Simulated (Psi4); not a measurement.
# UOMP2/aug-cc-pVDZ (density fitting for correlation) run of C2H5O (ethoxy radical)

What is the vertical doublet–quartet gap of C2H5O (ethoxy radical) at UOMP2/aug-cc-pVDZ (density fitting for correlation)? Input form: an ASE script.

The results are computed with Psi4 1.11.

1 further run of the same task is left out (set aside as unsound or not needed).

**1. The molecule**

C2H5O has 8 atoms, charge 0, and is taken as a doublet. As SMILES, `CC[O]`. The shape is that of a PBE0-D4/def2-TZVP optimisation.

Bond lengths: C1–C2 1.515 Å, C2–O3 1.356 Å, C1–H4 1.093 Å, C1–H5 1.092 Å, C1–H6 1.092 Å, C2–H7 1.108 Å, C2–H8 1.108 Å. Some angles: C1–C2–O3 115.9°, C1–C2–H7 111.7°, C1–C2–H8 111.7°, O3–C2–H7 107.2°, O3–C2–H8 107.0°, C2–C1–H4 110.8°, C2–C1–H5 110.5°, C2–C1–H6 110.5°, H7–C2–H8 102.4°, H4–C1–H5 108.4°.

**2. The energy at UOMP2/aug-cc-pVDZ (density fitting for correlation)**

File c2h5o.xyz:

```xyz
8
C2H5O
C     -0.448800     0.594100    -0.264500
C      0.392800    -0.560600     0.239800
O      1.676500    -0.263400     0.560000
H     -1.464700     0.263300    -0.495200
H     -0.010900     1.018500    -1.170000
H     -0.505800     1.382200     0.488700
H      0.422200    -1.394700    -0.489000
H     -0.061300    -1.039300     1.130100
```

File run.py:

```python
import numpy as np
from ase.calculators.psi4 import Psi4
from ase.io import read

a = read('c2h5o.xyz')
calc = Psi4(atoms=a, method='omp2', basis='aug-cc-pVDZ', memory='1600MB', num_threads=1, charge=0, multiplicity=2, label='psi4-calc', reference='uhf')
calc.psi4.set_options({'puream': True, 'e_convergence': 1e-09, 'd_convergence': 1e-08, 'scf_type': 'pk', 'num_frozen_docc': 3, 'maxiter': 100})
a.calc = calc

print(f'energy: {a.get_potential_energy():.6f} eV')
```

Run with:

```sh
$ python run.py
```

psi4-calc.dat, shortened:

```text
[...]
  Running in c1 symmetry.
[...]
  Nuclear repulsion =   74.512142623953608
[...]
  Multiplicity = 2
[...]
  Nalpha       = 13
  Nbeta        = 12
[...]
    Number of basis functions: 114
[...]
   @UHF iter   1:  -153.28129456144529   -6.73475e-01   4.15504e-03 ADIIS/DIIS
[...]
   @UHF iter  22:  -153.48215156320884   -8.12861e-12   5.68596e-09 DIIS
[...]
   @S^2 Observed:                7.603608080E-01
[...]
    Orbital Energies [Eh]
    ---------------------
    Alpha Occupied:
       1A    -20.626477     2A    -11.289494     3A    -11.229139
       4A     -1.415702     5A     -1.015743     6A     -0.846015
       7A     -0.713064     8A     -0.656693     9A     -0.611636
      10A     -0.574184    11A     -0.540676    12A     -0.481143
      13A     -0.466484
    Alpha Virtual:
      14A      0.035821    15A      0.048756    16A      0.050384
      17A      0.059642    18A      0.079057    19A      0.111146
      20A      0.120108    21A      0.142223    22A      0.142911
      23A      0.160741    24A      0.169986    25A      0.172209
[...]
  @UHF Final Energy:  -153.48215156320884
   => Energetics <=
    Nuclear Repulsion Energy =             74.5121426239536078
    One-Electron Energy =                -355.9773404486663821
    Two-Electron Energy =                 127.9830462615039437
    Total Energy =                       -153.4821515632088449
  UHF NO Occupations:
  HONO-2 :   11  A 1.9981257
  HONO-1 :   12  A 1.9980500
[...]
 Multipole Moments:
 ------------------------------------------------------------------------------------
     Multipole            Electronic (a.u.)      Nuclear  (a.u.)        Total (a.u.)
 ------------------------------------------------------------------------------------
 L = 1.  Multiply by 2.5417464519 to convert [e a0] to [Debye]
 Dipole X            :          3.3440722           -4.0648716           -0.7207994
 Dipole Y            :         -0.7458464            0.5872800           -0.1585665
 Dipole Z            :          1.1644580           -1.3453844           -0.1809264
 Magnitude           :                                                    0.7598878
[...]
	Warning: cc_lambda option is changed to TRUE
	For this residual convergence, default PCG convergence is:     1.00e-07
[...]
	DF-SCS-MP2 Total Energy (a.u.)     :  -153.93193136719452
	DF-SOS-MP2 Total Energy (a.u.)     :  -153.93111423712892
[...]
	DF-SCS-OMP2 Total Energy (a.u.)    :  -153.93792513598174
	DF-SOS-OMP2 Total Energy (a.u.)    :  -153.89970846054422
	DF-SCS(N)-OMP2 Total Energy (a.u.) :  -153.67093837546480
[...]
	DF-OMP2 Total Energy (a.u.)        :  -153.94259946485755
[...]
```

On the terminal:

```text
energy: -4188.991500 eV
```

Run time: 96 s. Hardware: 1 thread of Intel Xeon Platinum 8259CL at 2.50GHz (Skylake/Cascade Lake), shared host; peak memory 0.55 GiB.

**3. The quartet**

File run.py:

```python
import numpy as np
from ase.calculators.psi4 import Psi4
from ase import Atoms

atoms = Atoms(['C', 'C', 'O', 'H', 'H', 'H', 'H', 'H'], positions=[
    [-0.448800, 0.594100, -0.264500],
    [0.392800, -0.560600, 0.239800],
    [1.676500, -0.263400, 0.560000],
    [-1.464700, 0.263300, -0.495200],
    [-0.010900, 1.018500, -1.170000],
    [-0.505800, 1.382200, 0.488700],
    [0.422200, -1.394700, -0.489000],
    [-0.061300, -1.039300, 1.130100],
])
calc = Psi4(atoms=atoms, method='omp2', basis='aug-cc-pVDZ', memory='1600MB', num_threads=1, charge=0, multiplicity=4, label='calc', reference='uhf')
calc.psi4.set_options({'puream': True, 'e_convergence': 1e-09, 'd_convergence': 1e-08, 'scf_type': 'pk', 'num_frozen_docc': 3, 'maxiter': 100})
atoms.calc = calc

print(f'energy: {atoms.get_potential_energy():.6f} eV')
```

Run with:

```sh
$ python run.py
```

calc.dat, shortened:

```text
[...]
  Running in c1 symmetry.
[...]
  Nuclear repulsion =   74.512142623953608
[...]
  Multiplicity = 4
[...]
  Nalpha       = 14
  Nbeta        = 11
[...]
    Number of basis functions: 114
[...]
   @UHF iter   1:  -153.08238554433905   -4.74566e-01   3.37949e-03 ADIIS/DIIS
[...]
   @UHF iter  21:  -153.24520501499407   -1.63709e-11   8.84923e-09 DIIS
[...]
   @S^2 Observed:                3.778050605E+00
[...]
  @UHF Final Energy:  -153.24520501499407
   => Energetics <=
    Nuclear Repulsion Energy =             74.5121426239536078
    One-Electron Energy =                -352.2524006251983337
    Two-Electron Energy =                 124.4950529862506698
    Total Energy =                       -153.2452050149940703
  UHF NO Occupations:
  HONO-2 :   12  A 1.0000000
  HONO-1 :   13  A 1.0000000
[...]
 Multipole Moments:
 ------------------------------------------------------------------------------------
     Multipole            Electronic (a.u.)      Nuclear  (a.u.)        Total (a.u.)
 ------------------------------------------------------------------------------------
 L = 1.  Multiply by 2.5417464519 to convert [e a0] to [Debye]
 Dipole X            :          3.7875420           -4.0648716           -0.2773296
 Dipole Y            :          1.0069693            0.5872800            1.5942493
 Dipole Z            :          0.9093925           -1.3453844           -0.4359919
 Magnitude           :                                                    1.6758972
[...]
	Warning: cc_lambda option is changed to TRUE
	For this residual convergence, default PCG convergence is:     1.00e-07
[...]
	DF-SCS-MP2 Total Energy (a.u.)     :  -153.66599945492379
	DF-SOS-MP2 Total Energy (a.u.)     :  -153.66328865036891
[...]
	DF-SCS-OMP2 Total Energy (a.u.)    :  -153.68368767376569
	DF-SOS-OMP2 Total Energy (a.u.)    :  -153.63942826595465
	DF-SCS(N)-OMP2 Total Energy (a.u.) :  -153.43901761725203
[...]
	DF-OMP2 Total Energy (a.u.)        :  -153.69985643640339
[...]
```

Standard output:

```text
energy: -4182.386125 eV
```

Wall time 1.8 min (1 thread of Intel Xeon Platinum 8259CL at 2.50GHz (Skylake/Cascade Lake), shared host); peak memory 0.55 GiB.

**4. Summary of results**

Level: UOMP2/aug-cc-pVDZ (density fitting for correlation), 3 core orbitals frozen.

```
                                                           quantity          value
                                              doublet: total energy  -153.94260 Eh
doublet: HOMO energy (Hartree–Fock orbitals) (highest over α and β)      -11.86 eV
 doublet: LUMO energy (Hartree–Fock orbitals) (lowest over α and β)        0.97 eV
               doublet: correlation energy (3 core orbitals frozen)     -460.4 mEh
                         doublet: ⟨S²⟩ of the reference determinant          0.760
                                              quartet: total energy  -153.69986 Eh
quartet: HOMO energy (Hartree–Fock orbitals) (highest over α and β)       -3.02 eV
 quartet: LUMO energy (Hartree–Fock orbitals) (lowest over α and β)       -2.37 eV
               quartet: correlation energy (3 core orbitals frozen)     -454.7 mEh
                         quartet: ⟨S²⟩ of the reference determinant          3.778
                   vertical energy of the quartet above the doublet       6.605 eV
```

At this shape the quartet lies 6.61 eV (637 kJ/mol) above the doublet.
